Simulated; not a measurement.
Job for the program: R-B3LYP/def2-TZVPPD on CH4 (SMILES C) with ghost functions. Files ending in .json are basis or fitting sets from the Basis Set Exchange.

Input:
```yaml
crystal:
  periodic: [false, false, false]
  atoms:
    - {symbol: C, position_ang: [0.10154463, -0.06870056, -0.20314418]}
    - {symbol: H, position_ang: [-0.57459387, -0.84581333, 0.15010535]}
    - {symbol: H, position_ang: [0.16497005, -0.10926554, -1.28954688]}
    - {symbol: H, position_ang: [-0.27483586, 0.90662026, 0.10205640]}
    - {symbol: H, position_ang: [1.09077818, -0.22655384, 0.22404995]}
basis:
  gaussian:
    orbitals: def2-TZVPPD.json
    ghost_atoms:
      - {symbol: Ge, position_ang: [-0.10153450, 0.06868751, 3.60219950]}
      - {symbol: H, position_ang: [0.50993495, 1.37855715, 3.08510093]}
      - {symbol: H, position_ang: [-0.19727010, 0.11971945, 5.13477870]}
      - {symbol: H, position_ang: [0.78696216, -1.11182431, 3.18528012]}
      - {symbol: H, position_ang: [-1.50605679, -0.11149435, 3.00902848]}
hamiltonian:
  xc: {name: B3LYP}
scf: {lower_state_search: off}
```

It printed:

```
WARN dft: RAYON_NUM_THREADS=1 ignored (pool sized by the plan → 1); use --threads N
Functional definition: B3LYP
these checks for a lower state are left out or cut short: stability, starts, cluster_reference, orbital_swaps, neighbouring_geometries, increment
integrals: 0.11 GiB planned
986 factors; their error is unknown
mean field: 0.99 GiB planned
mean field evaluation 1: about -1097.5675 eV, gradient 5.0e1 eV
mean field evaluation 2: about -1095.3946 eV, gradient 5.4e1 eV
mean field evaluation 4: about -1103.1394 eV, gradient 6.3e-2 eV
mean field evaluation 8: about -1103.1271 eV, gradient 1.6e-3 eV
mean field -1103.12714341 eV, -40.5391747938 hartree, gradient 8.3e-6 eV, S^2 0.000000; 0 other end points of the search recorded, 0 dependent functions left out
reference -1103.12733828 eV, -40.5391819553 hartree; 5, 5 occupied and 222, 222 virtual orbitals, 986 factors
Total energy: -1103.12733828 eV, -40.5391819553 hartree
Checks for a lower state left out: stability, starts, cluster_reference, orbital_swaps, neighbouring_geometries, increment
```

Self-consistency was reached.

Cost: very roughly 2.9 core-seconds.
